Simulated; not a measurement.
Name a neutral molecule of C, F, N, O and H with HOMO–LUMO gap (PBE0/def2-TZVPP) between 9.40 and 9.70 eV and LUMO energy (ωB97M-V/def2-TZVPP) between 2.20 and 2.50 eV (PBE0-D4/def2-TZVP geometry).

`N#COCF` (9.68 eV, 2.30 eV); `N=C(O)F` (9.40 eV, 2.30 eV); `NC(O)(F)F` (9.44 eV, 2.30 eV). Other molecules can fit too; these were computed, each in one conformer that needn't be the lowest.

Wall times of runs on species here: PBE0-D4/def2-TZVP vibrational analysis (2 runs), 36 s to 1.8 min each. They ran on 2 threads of Arm Neoverse V1 or Arm Neoverse V2. Shared hosts; development build.
